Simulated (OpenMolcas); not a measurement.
# quartet LiO, step by step, part 2 of 2

OpenMolcas 26.06. Earlier steps stand in the parts before.

## 5. The energy at SC-NEVPT2(3,3)/STO-3G (run 4)

File step4.inp:

```
&GATEWAY
  BASLIB=$CurrDir
  COORD
  2
  angstrom
  Li       0.000000       0.000000      -0.057440
  O        0.000000       0.000000       1.623240
  BASIS=STO-3G
  GROUP=NoSym

&SEWARD

&RASSCF
  FILEORB=$CurrDir/step2.RasOrb
  SPIN=4
  NACTEL=3 0 0
  INACTIVE=4
  RAS2=3
  ORBLISTING=Nothing

&CASPT2
  SC-NEVPT2
  FROZEN=1
```

The basis set STO-3G is read from a file made from the Basis Set Exchange's data (not shown).

Started as:

```bash
export MOLCAS_MEM=1860
pymolcas step4.inp > step4.log
```

What it wrote:

```text
--- Start Module: gateway ---

                                              &GATEWAY

                       available to each process: 1.9 GB of memory, 1 thread

 Basis Set     1 Label: LI.STO-3G
 Basis set is read from library:.
 basistype.tbl is not found

 Basis Set     2 Label: O.STO-3G
 Basis set is read from library:.
 basistype.tbl is not found

++    Symmetry information:
      ---------------------

                    Character Table for C1

                             E
                    a        1  x, y, xy, Rz, z, xz, Ry, yz, Rx, I
--

++    Basis set information:
      ----------------------

      Basis set label: LI.STO-3G.........

      Electronic valence basis set:
      ------------------
      Associated Effective Charge   3.000000 au
      Associated Actual Charge      3.000000 au
      Nuclear Model: Point charge

      Shell  nPrim  nBasis  Cartesian Spherical Contaminant
         s       6       2        X
         p       3       1        X

      Basis set label: O.STO-3G.........

      Electronic valence basis set:
      ------------------
      Associated Effective Charge   8.000000 au
      Associated Actual Charge      8.000000 au
      Nuclear Model: Point charge

      Shell  nPrim  nBasis  Cartesian Spherical Contaminant
         s       6       2        X
         p       3       1        X
--

++    Molecular structure info:
      -------------------------

                    ************************************************
                    **** Cartesian Coordinates / bohr, angstrom ****
                    ************************************************

     Center  Label                x              y              z                     x              y              z
        1      LI1              0.000000       0.000000      -0.108546              0.000000       0.000000      -0.057440
        2      O2               0.000000       0.000000       3.067479              0.000000       0.000000       1.623240
--

            Nuclear Potential Energy              7.55661581 au

--- Stop Module: gateway /rc=_RC_ALL_IS_WELL_ ---

--- Start Module: seward ---

                                              &SEWARD

                       available to each process: 1.9 GB of memory, 1 thread

               SEWARD will generate:
                  Multipole Moment integrals up to order  2
                  Kinetic Energy integrals
                  Nuclear Attraction integrals (point charge)
                  One-Electron Hamiltonian integrals
                  Velocity integrals
                  Orbital angular momentum around (  0.0000   0.0000   2.0991 )
                  Velocity quadrupole around (  0.0000   0.0000   2.0991 )
                  Two-Electron Repulsion integrals

                   Integrals are discarded if absolute value <: 1.00E-14
                   Integral cutoff threshold is set to       <: 1.00E-16

            Nuclear Potential Energy              7.55661581 au

      Basis set specifications :
      Symmetry species         a
      Basis functions           10

--- Stop Module: seward /rc=_RC_ALL_IS_WELL_ ---

--- Start Module: rasscf ---

                                              &RASSCF

                       available to each process: 1.9 GB of memory, 1 thread

      Header of the ONEINT file:
      --------------------------

      OrdInt status: non-squared

      Cartesian coordinates in angstrom:
      -----------------------------------------------------
      No.  Label        X            Y            Z
      -----------------------------------------------------
       1   LI1        0.00000000   0.00000000  -0.05744000
       2   O2         0.00000000   0.00000000   1.62324000
      -----------------------------------------------------
      Nuclear repulsion energy =    7.55661581

++    Wave function specifications:
      -----------------------------

      Number of closed shell electrons           8
      Number of electrons in active shells       3
      Max number of holes in RAS1 space          0
      Max nr of electrons in RAS3 space          0
      Number of inactive orbitals                4
      Number of active orbitals                  3
      Number of secondary orbitals               3
      Spin quantum number                      1.5
      State symmetry                             1
--

++    Orbital specifications:
      -----------------------

      Symmetry species                           1
                                                 a
      Frozen orbitals                            0
      Inactive orbitals                          4
      Active orbitals                            3
      RAS1 orbitals                              0
      RAS2 orbitals                              3
      RAS3 orbitals                              0
      Secondary orbitals                         3
      Deleted orbitals                           0
      Number of basis functions                 10
--

++    CI expansion specifications:
      ----------------------------

      Number of CSFs                             1
      Number of determinants                     1
      Number of root(s) required                 1
      Root chosen for geometry opt.              1
      CI root used                               1

      highest root included in the CI            1
      max. size of the explicit Hamiltonian      1
--

++    Optimization specifications:
      ----------------------------

      RASSCF algorithm: Conventional
      Maximum number of macro iterations       200
      Maximum number of SX iterations          100
      Threshold for RASSCF energy            1.000E-08
      Threshold for max MO rotation          1.000E-01
      Threshold for max BLB element          1.000E-04
      Level shift parameter                  5.000E-01
      Make Quasi-Newton update
--

      The MO-coefficients are taken from the file:
      step2.RasOrb
      Title: RASSCF average (pseudo-natural) orbitals

      Total molecular charge    0.00

      ************************************************************************************************************************
      *                                            Wave function control section                                             *
      ************************************************************************************************************************

                                         RASSCF iterations: Energy and convergence statistics
                                         ----------------------------------------------------

          iter iter root      energy       change     param      element    value   shift minimum  type update hh:mm:ss
 Nr of preliminary CI iterations:   1
        1   1    2    1   -81.12949333    0.00E+00   4.62E-06    3  10 1  7.55E-06   0.31   0.00    SX    NO    0:00:00
        2   1    2    1   -81.12949333   -7.81E-11  -3.01E-06    3  10 1  2.61E-06   0.31   0.00    SX    NO    0:00:00
        3   1    2    1   -81.12949333   -2.03E-11  -1.95E-06    7  10 1  1.22E-06   0.31   0.00    SX    NO    0:00:00
        4   1    2    1   -81.12949333   -6.37E-12  -1.26E-06    7  10 1  7.90E-07   0.31   0.00    SX    NO    0:00:00
      Convergence after  4 iterations
        5   1    2    1   -81.12949333   -1.92E-12  -1.26E-06    7  10 1  5.13E-07   0.31   0.00    SX    NO    0:00:00

      ************************************************************************************************************************
                                                      Wave function printout:
                       occupation of active orbitals, and spin coupling of open shells (u,d: Spin up or down)
      ************************************************************************************************************************

      Note: transformation to natural orbitals
      has been made, which may change the order of the CSFs.

      printout of CI-coefficients larger than  0.05 for root  1
      energy=     -81.129493
      conf/sym  111     Coeff  Weight
             1  uuu   1.00000 1.00000

      Natural orbitals and occupation numbers for root  1
      sym 1:   1.000000   1.000000   1.000000

      ************************************************************************************************************************
      *                                                    Final results                                                     *
      ************************************************************************************************************************

++    Final optimization conditions:
      ------------------------------

      Average CI energy                             -81.12949333
      RASSCF energy for state  1                    -81.12949333
      Super-CI energy                                -0.00000000
      RASSCF energy change                           -0.00000000
      Max change in MO coefficients               1.414E-06
      Max non-diagonal density matrix element    -1.264E-06
      Maximum BLB matrix element                  5.128E-07
      (orbital pair   7,  10 in symmetry   1)
      Norm of electronic gradient            6.569E-07
--

      Final state energy(ies):
      ------------------------

::    RASSCF root number  1 Total energy:    -81.12949333
      Von Neumann Entropy (Root   1) =  1.50000

      Mulliken population analysis for root number:  1
      -----------------------------------------------

++    Molecular charges:
      ------------------

      Mulliken charges per centre
      ---------------------------

                LI1     O2
      Total    3.1557  7.8443

      N-E     -0.1557  0.1557

      Total electronic charge=   11.000000

      Total            charge=   -0.000000
--

      Expectation values of various properties for root number:  1
      -----------------------------------------------------------

++    Molecular properties:
      ---------------------

      Charge (e):
                      =   -0.0000
      Dipole Moment (debye):
      Origin of the operator (angstrom)=    0.0000    0.0000    1.1108
                   X=  2.4887E-06               Y= -3.5033E-06               Z=  3.8535E+00           Total=  3.8535E+00
      Quadrupole Moment (debye*angstrom):
      Origin of the operator (angstrom)=    0.0000    0.0000    1.1108
                  XX= -9.8067E+00              XY=  3.4865E-11              XZ=  2.9554E-07              YY= -9.8067E+00
                  YZ=  2.3070E-07              ZZ= -1.8922E+01
      In traceless form (debye*angstrom)
                  XX=  4.5577E+00              XY=  5.2297E-11              XZ=  4.4331E-07              YY=  4.5577E+00
                  YZ=  3.4606E-07              ZZ= -9.1155E+00
--

      Mulliken spin population analysis for root number:  1
      ---------------------------------------------------

++    Molecular charges:
      ------------------

      Mulliken spin population per centre
      ---------------------------

                LI1     O2
      Total    1.0331  1.9669

      Total electronic spin=    3.000000
--

      Average orbitals are written to the RASORB file
      Natural orbitals for root   1 are written to the RASORB.1 file
      Spin density orbitals for root   1 are written to the SPDORB.1 file

--- Stop Module: rasscf /rc=_RC_ALL_IS_WELL_ ---

--- Start Module: caspt2 ---

                                              &CASPT2

                       available to each process: 1.9 GB of memory, 1 thread

 ###############################################################################
 ###    WARNING: User changed nr of frozen orbitals.                         ###
 ###############################################################################

++    Wave function specifications:
      -----------------------------

      Number of closed shell electrons           6
      Number of electrons in active shells       3
      Max number of holes in RAS1 space          0
      Max number of electrons in RAS3 space      0
      Number of inactive orbitals                3
      Number of active orbitals                  3
      Number of secondary orbitals               3
      Spin quantum number                      1.5
      State symmetry                             1
      Number of CSFs                             1
      Number of CASSCF root(s) available         1
      NEVPT2 state passed to geometry opt.       1
      A file JOBMIX will be created
      This is a high spin open shell RHF reference function
--

++    Orbital specifications:
      -----------------------

      Symmetry species                           1
                                                 a
      Frozen orbitals                            1
      Inactive orbitals                          3
      Active orbitals                            3
      Secondary orbitals                         3
      Deleted orbitals                           0
      Number of basis functions                 10
--

++    NEVPT2 specifications:
      ----------------------

      Type of calculation                        SS-NEVPT2
      Internal contraction for energies          partially and strongly contracted
                                                 (PC-NEVPT2 and SC-NEVPT2)
      Denominator threshold for SC-NEVPT2        1.00E-09
      Fock operator                              state-specific
      0th-order Hamiltonian                      DYALL
      IPEA shift                                 0.00
      Real shift                                 0.00
      Imaginary shift                            0.00
      The input orbitals will be transformed to quasi-canonical
--

--------------------------------------------------------------------------------
 Estimated memory requirements:
  POLY3 :                   250087
  RHS:                      250702
  SIGMA :                   250648
  PRPCTL:                        0
 Available workspace:    232491985

++ NEVPT2 computation for group   1

********************************************************************************
 Multi-State initialization phase begins for group   1
--------------------------------------------------------------------------------
********************************************************************************
 Compute H0 matrices for state    1
--------------------------------------------------------------------------------
--------------------------------------------------------------------------------
 H0 matrices have been computed.

********************************************************************************
  NEVPT2 EQUATION SOLUTION
--------------------------------------------------------------------------------
 ###############################################################################
 ###    Location: AixRd                                                      ###
 ###    File: LUCIEX                                                         ###
 ###    Premature abort while reading buffer from disk                       ###
 ###    End of file reached                                                  ###
 ###############################################################################

--- Stop Module: caspt2 /rc=-6 ---

.########################.
.# Non-zero return code #.
.########################.

    Timing: Wall=1.47 User=1.13 System=0.33
```

Run time: 1.7 s. Hardware: 1 thread of Arm Neoverse V1, shared host; peak memory 0.37 GiB.

The program stopped with an error.

## 6. The energy at MRCI(3,3)/STO-3G (run 5)

File step5.input:

```
>>> EXPORT MOLCAS_PRINT=2

&GATEWAY
 BasLib
 $CurrDir
 Coord
 2
 angstrom
 Li       0.000000       0.000000      -0.057440
 O        0.000000       0.000000       1.623240
 Basis
 STO-3G
 Group
 NoSym

&SEWARD

&RASSCF
 FileOrb
 $CurrDir/step2.RasOrb
 Spin
 4
 Nactel
 3 0 0
 Inactive
 4
 Ras2
 3
 OrbListing
 Nothing

&MOTRA
 LumOrb
 Frozen
 1

&GUGA
 Electrons
 9
 Spin
 4
 Inactive
 3
 Active
 3
 CIAll
 1

&MRCI
 SDCI
```

The basis set STO-3G is read from a file made from the Basis Set Exchange's data (not shown).

Started as:

```bash
export MOLCAS_MEM=1860
pymolcas step5.input > step5.log
```

What it wrote (excerpt; [...] marks lines left out):

```text
--- Start Module: gateway ---
[...]
--- Stop Module: gateway /rc=_RC_ALL_IS_WELL_ ---
[...]
      Basis functions           10
[...]
      Number of active orbitals                  3
[...]
      Spin quantum number                      1.5
[...]
      Active orbitals                            3
[...]
      Number of CSFs                             1
[...]
      Number of root(s) required                 1
[...]
      Convergence after  4 iterations
[...]
      printout of CI-coefficients larger than  0.05 for root  1
      energy=     -81.129493
      conf/sym  111     Coeff  Weight
             1  uuu   1.00000 1.00000
      Natural orbitals and occupation numbers for root  1
      sym 1:   1.000000   1.000000   1.000000
      ************************************************************************************************************************
      *                                                    Final results                                                     *
[...]
::    RASSCF root number  1 Total energy:    -81.12949333
[...]
      Dipole Moment (debye):
      Origin of the operator (angstrom)=    0.0000    0.0000    1.1108
                   X=  2.4887E-06               Y= -3.5033E-06               Z=  3.8535E+00           Total=  3.8535E+00
      Quadrupole Moment (debye*angstrom):
[...]
      *** WARNING: Default frozen orbitals is overwritten by user input.
      *** Default values:   2
[...]
--- Start Module: guga ---
[...]
--- Stop Module: guga /rc=_RC_ALL_IS_WELL_ ---
--- Start Module: mrci ---
[...]
       (But an ACPF correction will be computed)
       USE THE DEFAULT ACPF G-VALUE GFAC=  0.22222222222222221
[...]
                      CI ENERGY:   -81.13767619
[...]
                ACPF CORRECTION:    -0.00006337
[...]
      Total electronic charge=   11.000000
      Total            charge=   -0.000000
[...]
     ACPF CORRECTION:     -0.00006337
[...]
  CI State   1     Total energy:    -81.13767619     QDav:     -0.00008166     QACPF:     -0.00006337
[...]
--- Stop Module: mrci /rc=_RC_ALL_IS_WELL_ ---
[...]
```

Wall time 1.8 s (1 thread of Arm Neoverse V1, shared host); peak memory 0.37 GiB.

## 7. Results

What follows sums up all 2 parts.

| quantity | value |
| --- | --- |
| run 1, UHF/STO-3G: total energy | -81.13103 Eh |
| run 1, UHF/STO-3G: dipole moment | 3.85 D |
| run 1, UHF/STO-3G: HOMO energy (highest over α and β) | -4.10 eV |
| run 1, UHF/STO-3G: LUMO energy (lowest over α and β) | 3.22 eV |
| run 1, UHF/STO-3G: ⟨S²⟩ | 3.753 |
| run 2, CASSCF(3,3)/STO-3G: total energy | -81.12949 Eh |
| run 2, CASSCF(3,3)/STO-3G: dipole moment (CASSCF density) | 3.85 D |
| run 3, CASPT2(3,3)/STO-3G: total energy | -81.13541 Eh |
| run 3, CASPT2(3,3)/STO-3G: dipole moment (CASSCF density) | 3.85 D |
| run 5, MRCI(3,3)/STO-3G: total energy | -81.13768 Eh |
| run 5, MRCI(3,3)/STO-3G: dipole moment (CASSCF density) | 3.85 D |
| run 4, SC-NEVPT2(3,3)/STO-3G | no result (crashed) |

What this shows: 1 of the 5 runs did not end normally.
